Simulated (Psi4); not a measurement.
# BH2F− (SMILES [BH2-]F) at U-wB97M-V/d-aug-cc-pVTZ (density fitting, sweep point 10)

What is the vertical ionisation energy of BH2F− at U-wB97M-V/d-aug-cc-pVTZ (density fitting, sweep point 10)? 

The calculation is run with Psi4 1.11.

## Step 1: Starting point

BH2F−: 4 atoms, total charge -1, spin state doublet. SMILES: `[BH2-]F`. Geometry: relaxed at GFN2-xTB.

Bond lengths: B1–F2 1.499 Å, B1–H3 1.242 Å, B1–H4 1.242 Å. Angles: F2–B1–H3 108.4°, F2–B1–H4 108.4°, H3–B1–H4 113.0°.

## Step 2: A single-point energy at U-wB97M-V/d-aug-cc-pVTZ (density fitting, sweep point 10)

File calc.inp:

```
memory 1600 MB

molecule mol {
  -1 2
  B     -0.16315895     0.57528932     0.19347016
  F      1.95002729    -0.88594140     1.38509366
  H     -2.15493029    -0.63054492     0.48412894
  H      0.36804306     0.94119699    -2.06267386
  units au
  symmetry c1
}

set {
  basis d-aug-cc-pVTZ
  reference uks
  puream true
  scf_type df
  dft_radial_points 99
  dft_spherical_points 590
  maxiter 150
}

result, w = energy('wb97m-v', return_wfn=True)
```

Started as:

```sh
$ psi4 -n 1 calc.inp calc.out
```

calc.out:

```text
Psi4 1.11 release

   => Loading Basis Set <=

    Name: D-AUG-CC-PVTZ
    Role: ORBITAL
    Keyword: BASIS

         ---------------------------------------------------------
                                   SCF
                              UKS Reference
                        1 Threads,   1525 MiB Core
         ---------------------------------------------------------

  ==> Geometry <==

    Molecular point group: c1
    Full point group: C1

    Geometry (in Bohr), charge = -1, multiplicity = 2:

       Center              X                  Y                   Z               Mass
    ------------   -----------------  -----------------  -----------------  -----------------
         B           -1.207717351323     0.893333823088    -0.645094061249    11.009305360000
         F            0.905468888677    -0.567896896912     0.546529438751    18.998403162730
         H           -3.199488691323    -0.312500416912    -0.354435281249     1.007825032230
         H           -0.676515341323     1.259241493088    -2.901238081249     1.007825032230

  Running in c1 symmetry.

  Rotational constants: A =      6.36536  B =      0.85795  C =      0.79053 [cm^-1]
  Rotational constants: A = 190828.68326  B =  25720.71932  C =  23699.41371 [MHz]
  Nuclear repulsion =   24.681591592779277

  Charge       = -1
  Multiplicity = 2
  Electrons    = 17
  Nalpha       = 9
  Nbeta        = 8

  ==> Algorithm <==

  SCF Algorithm Type is DF.
  DIIS enabled.
  MOM disabled.
  Fractional occupation disabled.
  Guess Type is SAD.
  Energy threshold   = 1.00e-06
  Density threshold  = 1.00e-06
  Integral threshold = 1.00e-12

  ==> Primary Basis <==

  Basis Set: D-AUG-CC-PVTZ
    Blend: D-AUG-CC-PVTZ
    Number of shells: 60
    Number of basis functions: 188
    Number of Cartesian functions: 220
    Spherical Harmonics?: true
    Max angular momentum: 3

  ==> DFT Potential <==

   => LibXC <=

    Version 7.1.2

   => Composite Functional: WB97M-V <=

    wB97M-V Hyb-GGA Exchange-Correlation Functional

    Deriv               =              1
    GGA                 =           TRUE
    Meta                =           TRUE

    Exchange Hybrid     =           TRUE
    MP2 Hybrid          =          FALSE

   => Exchange-Correlation Functionals <=

    1.0000   wB97M-V exchange-correlation functional

   => Exact (HF) Exchange <=

    0.8500            HF,LR [omega = 0.3000]
    0.1500               HF

   => LibXC Density Thresholds  <==

    XC_HYB_MGGA_XC_WB97M_V:  1.00E-13

   => VV10 Non-Local Parameters <=

    VV10 B              =     6.0000E+00
    VV10 C              =     1.0000E-02

   => Molecular Quadrature <=

    Radial Scheme          =       TREUTLER
    Pruning Scheme         =           NONE
    Nuclear Scheme         =       TREUTLER

    Blocking Scheme        =         OCTREE
    BS radius alpha        =              1
    Pruning alpha          =              1
    Radial Points          =             99
    Spherical Points       =            590
    Total Points           =         227969
    Total Blocks           =           1681
    Max Points             =            256
    Max Functions          =            188
    Weights Tolerance      =       1.00E-15

   => Loading Basis Set <=

    Name: (D-AUG-CC-PVTZ AUX)
    Role: JKFIT
    Keyword: DF_BASIS_SCF

  ==> Integral Setup <==

  DFHelper Memory: AOs need 0.156 GiB; user supplied 0.156 GiB.
  SCF_SUBTYPE=INCORE selected. In-core MEM_DF algorithm will be used.
  Using in-core AOs.

  ==> MemDFJK: Density-Fitted J/K Matrices <==

    J tasked:                   Yes
    K tasked:                   Yes
    wK tasked:                  Yes
    Omega:                3.000E-01
    Memory [MiB]:               159
    Algorithm:                 Core
    Schwarz Cutoff:           1E-12
    Mask sparsity (%):       0.0000
    Fitting Condition:        1E-10

   => Auxiliary Basis Set <=

  Basis Set: (D-AUG-CC-PVTZ AUX)
    Blend: DEF2-UNIVERSAL-JKFIT
    Number of shells: 62
    Number of basis functions: 188
    Number of Cartesian functions: 222
    Spherical Harmonics?: true
    Max angular momentum: 4

  Cached 25.0% of DFT collocation blocks in 0.735 [GiB].

  Minimum eigenvalue in the overlap matrix is 3.7079968653E-05.
  Reciprocal condition number of the overlap matrix is 3.8222483135E-06.
    Using symmetric orthogonalization.

  ==> Pre-Iterations <==

  SCF Guess: Superposition of Atomic Densities via on-the-fly atomic UHF (no occupation information).

   -------------------------
    Irrep   Nso     Nmo
   -------------------------
     A        188     188
   -------------------------
    Total     188     188
   -------------------------

  ==> Iterations <==

                           Total Energy        Delta E     RMS |[F,P]|

   @DF-UKS iter SAD:  -125.04860185328468   -1.25049e+02   0.00000e+00
   @DF-UKS iter   1:  -125.78730423098342   -7.38702e-01   2.40541e-03 DIIS/ADIIS
   @DF-UKS iter   2:  -125.70996864931493    7.73356e-02   3.26597e-03 DIIS/ADIIS
   @DF-UKS iter   3:  -125.89212326099975   -1.82155e-01   4.18692e-04 DIIS/ADIIS
   @DF-UKS iter   4:  -125.89755275843116   -5.42950e-03   8.65387e-05 DIIS
   @DF-UKS iter   5:  -125.89807873496777   -5.25977e-04   4.09235e-05 DIIS
   @DF-UKS iter   6:  -125.89821757553464   -1.38841e-04   2.99717e-05 DIIS
   @DF-UKS iter   7:  -125.89827163052578   -5.40550e-05   1.53380e-05 DIIS
   @DF-UKS iter   8:  -125.89831166753646   -4.00370e-05   7.00227e-06 DIIS
   @DF-UKS iter   9:  -125.89832335769930   -1.16902e-05   1.88320e-06 DIIS
   @DF-UKS iter  10:  -125.89832509172588   -1.73403e-06   6.92290e-07 DIIS
   @DF-UKS iter  11:  -125.89832552263246   -4.30907e-07   3.20157e-07 DIIS
  Energy and wave function converged.

  ==> Post-Iterations <==

   Electrons on quadrature grid:
      Nalpha   =    8.9974189335 ; deviation = -2.581e-03
      Nbeta    =    7.9999972832 ; deviation = -2.717e-06
      Ntotal   =   16.9974162167 ; deviation = -2.584e-03

   @Spin Contamination Metric:   1.253059567E-03
   @S^2 Expected:                7.500000000E-01
   @S^2 Observed:                7.512530596E-01
   @S   Expected:                5.000000000E-01
   @S   Observed:                5.000000000E-01

    Orbital Energies [Eh]
    ---------------------

    Alpha Occupied:

       1A    -24.650167     2A     -6.709615     3A     -1.057703
       4A     -0.415996     5A     -0.311742     6A     -0.311386
       7A     -0.283825     8A     -0.184456     9A     -0.013715

    Alpha Virtual:

      10A      0.062326    11A      0.063841    12A      0.067686
      13A      0.070620    14A      0.075801    15A      0.106398
      16A      0.116068    17A      0.116494    18A      0.123289
      19A      0.127435    20A      0.132698    21A      0.133891
      22A      0.137125    23A      0.153378    24A      0.160810
      25A      0.165232    26A      0.168179    27A      0.178210
      28A      0.180050    29A      0.189378    30A      0.197391
      31A      0.210628    32A      0.210645    33A      0.220746
      34A      0.225580    35A      0.242186    36A      0.302234
      37A      0.313317    38A      0.316848    39A      0.322313
      40A      0.334618    41A      0.341648    42A      0.344322
      43A      0.348456    44A      0.353645    45A      0.359370
      46A      0.360400    47A      0.367143    48A      0.374140
      49A      0.376262    50A      0.384710    51A      0.385761
      52A      0.395476    53A      0.398621    54A      0.401735
      55A      0.406053    56A      0.413910    57A      0.418926
      58A      0.440093    59A      0.442675    60A      0.467234
      61A      0.479686    62A      0.492835    63A      0.515946
      64A      0.532471    65A      0.557772    66A      0.563151
      67A      0.574853    68A      0.590316    69A      0.611207
      70A      0.625106    71A      0.634368    72A      0.657447
      73A      0.659156    74A      0.685645    75A      0.704426
      76A      0.706239    77A      0.783602    78A      0.796387
      79A      0.808689    80A      0.852660    81A      0.880022
      82A      0.899131    83A      0.912013    84A      0.922591
      85A      0.928008    86A      0.967371    87A      0.999340
      88A      1.002672    89A      1.028610    90A      1.055999
      91A      1.078678    92A      1.170986    93A      1.192278
      94A      1.192705    95A      1.223250    96A      1.242344
      97A      1.245078    98A      1.271802    99A      1.297870
     100A      1.309177   101A      1.328346   102A      1.366869
     103A      1.372172   104A      1.374506   105A      1.391206
     106A      1.432884   107A      1.441713   108A      1.450030
     109A      1.459616   110A      1.510641   111A      1.521119
     112A      1.590186   113A      1.599715   114A      1.609806
     115A      1.677016   116A      1.728543   117A      1.748257
     118A      1.764435   119A      1.779675   120A      1.869371
     121A      1.914461   122A      1.928247   123A      1.998873
     124A      2.041292   125A      2.096045   126A      2.171502
     127A      2.279618   128A      2.316422   129A      2.343050
     130A      2.401414   131A      2.519724   132A      2.547524
     133A      2.623696   134A      2.664101   135A      2.694626
     136A      2.747231   137A      2.830586   138A      2.866179
     139A      2.886665   140A      2.980455   141A      3.174967
     142A      3.222485   143A      3.250226   144A      3.260910
     145A      3.309533   146A      3.520198   147A      3.569927
     148A      3.620254   149A      3.623171   150A      3.701120
     151A      3.754661   152A      3.776866   153A      3.904860
     154A      4.004392   155A      4.076091   156A      4.139128
     157A      4.176458   158A      4.269414   159A      4.276822
     160A      4.481933   161A      4.564963   162A      4.567309
     163A      4.613443   164A      4.652047   165A      4.777681
     166A      4.788315   167A      4.813818   168A      5.043231
     169A      5.130561   170A      5.223153   171A      5.278288
     172A      5.591980   173A      5.742250   174A      6.202331
     175A      9.081381   176A      9.085991   177A      9.182282
     178A      9.195645   179A      9.231936   180A      9.243905
     181A      9.272852   182A      9.323193   183A      9.330532
     184A      9.381199   185A      9.449606   186A      9.584366
     187A     11.931954   188A     15.727767

    Beta Occupied:

       1A    -24.648203     2A     -6.703382     3A     -1.053535
       4A     -0.404701     5A     -0.308270     6A     -0.299323
       7A     -0.271731     8A     -0.177895

    Beta Virtual:

       9A      0.061807    10A      0.063605    11A      0.067305
      12A      0.070555    13A      0.075185    14A      0.106113
      15A      0.116496    16A      0.120921    17A      0.122249
      18A      0.126858    19A      0.135634    20A      0.140435
      21A      0.141258    22A      0.159043    23A      0.164188
      24A      0.173299    25A      0.183659    26A      0.185662
      27A      0.196242    28A      0.199603    29A      0.201432
      30A      0.215009    31A      0.224026    32A      0.227744
      33A      0.228243    34A      0.247484    35A      0.262580
      36A      0.320866    37A      0.328840    38A      0.334594
      39A      0.338120    40A      0.352917    41A      0.353819
      42A      0.357023    43A      0.360576    44A      0.370533
      45A      0.371654    46A      0.378669    47A      0.385685
      48A      0.388532    49A      0.402042    50A      0.404856
      51A      0.415283    52A      0.417940    53A      0.424112
      54A      0.434421    55A      0.440462    56A      0.445465
      57A      0.452065    58A      0.454226    59A      0.463162
      60A      0.485601    61A      0.490535    62A      0.513625
      63A      0.532418    64A      0.555823    65A      0.580527
      66A      0.583783    67A      0.592079    68A      0.626620
      69A      0.627510    70A      0.647506    71A      0.654524
      72A      0.670521    73A      0.678210    74A      0.698739
      75A      0.718362    76A      0.721104    77A      0.802909
      78A      0.809989    79A      0.825384    80A      0.863995
      81A      0.898339    82A      0.919277    83A      0.924395
      84A      0.939332    85A      0.948951    86A      0.995568
      87A      1.024046    88A      1.043073    89A      1.052289
      90A      1.085150    91A      1.090956    92A      1.180424
      93A      1.201415    94A      1.203854    95A      1.237056
      96A      1.253901    97A      1.256138    98A      1.275496
      99A      1.315645   100A      1.320375   101A      1.345451
     102A      1.379239   103A      1.379276   104A      1.384360
     105A      1.400456   106A      1.440358   107A      1.455959
     108A      1.462976   109A      1.465514   110A      1.519047
     111A      1.527823   112A      1.600516   113A      1.608941
     114A      1.618943   115A      1.694002   116A      1.741184
     117A      1.761688   118A      1.791511   119A      1.795538
     120A      1.887774   121A      1.935600   122A      1.953247
     123A      2.023390   124A      2.065248   125A      2.151430
     126A      2.214835   127A      2.312509   128A      2.348177
     129A      2.377154   130A      2.455966   131A      2.547309
     132A      2.582540   133A      2.686783   134A      2.686811
     135A      2.721756   136A      2.816310   137A      2.847740
     138A      2.900181   139A      2.906655   140A      3.018810
     141A      3.186234   142A      3.228809   143A      3.258056
     144A      3.275462   145A      3.317257   146A      3.532548
     147A      3.572226   148A      3.634994   149A      3.643798
     150A      3.709713   151A      3.761650   152A      3.786014
     153A      3.914747   154A      4.022393   155A      4.094329
     156A      4.152982   157A      4.193402   158A      4.283040
     159A      4.294124   160A      4.531913   161A      4.589903
     162A      4.599525   163A      4.633739   164A      4.697962
     165A      4.796902   166A      4.824676   167A      4.842159
     168A      5.092423   169A      5.163487   170A      5.269701
     171A      5.332544   172A      5.604326   173A      5.747344
     174A      6.211579   175A      9.085939   176A      9.090558
     177A      9.186880   178A      9.199884   179A      9.233520
     180A      9.248861   181A      9.273979   182A      9.330680
     183A      9.337493   184A      9.388514   185A      9.451192
     186A      9.587338   187A     11.953836   188A     15.735688

    Final Occupation by Irrep:
              A
    DOCC [     8 ]
    SOCC [     1 ]
    NA   [     9 ]
    NB   [     8 ]

  @DF-UKS Final Energy:  -125.89832552263246

   => Energetics <=

    Nuclear Repulsion Energy =             24.6815915927792773
    One-Electron Energy =                -226.5303762277104056
    Two-Electron Energy =                  86.8325273169588883
    DFT Exchange-Correlation Energy =     -10.9523054572515921
    Empirical Dispersion Energy =           0.0000000000000000
    VV10 Nonlocal Energy =                  0.0702372525913675
    Total Energy =                       -125.8983255226324616

  UHF NO Occupations:
  HONO-2 :    7  A 1.9998598
  HONO-1 :    8  A 1.9996519
  HONO-0 :    9  A 1.0000000
  LUNO+0 :   10  A 0.0003481
  LUNO+1 :   11  A 0.0001402
  LUNO+2 :   12  A 0.0000686
  LUNO+3 :   13  A 0.0000652

Computation Completed

Properties will be evaluated at   0.000000,   0.000000,   0.000000 [a0]

Properties computed using the SCF density matrix

 Multipole Moments:

 ------------------------------------------------------------------------------------
     Multipole            Electronic (a.u.)      Nuclear  (a.u.)        Total (a.u.)
 ------------------------------------------------------------------------------------

 L = 1.  Multiply by 2.5417464519 to convert [e a0] to [Debye]
 Dipole X            :          2.6371622           -1.7653708            0.8717914
 Dipole Y            :         -1.6038513            0.3023381           -1.3015131
 Dipole Z            :          1.6228601           -1.5623787            0.0604814
 Magnitude           :                                                    1.5676781

 ------------------------------------------------------------------------------------

	total time  =        151 seconds =       2.52 minutes

    Psi4 run time: 0:02:31.47
```

It took 2.6 min on 1 thread of Intel Xeon Platinum 8259CL at 2.50GHz (Skylake/Cascade Lake), shared host; peak memory 1.1 GiB.

(Part 1 of 2 ends here.)
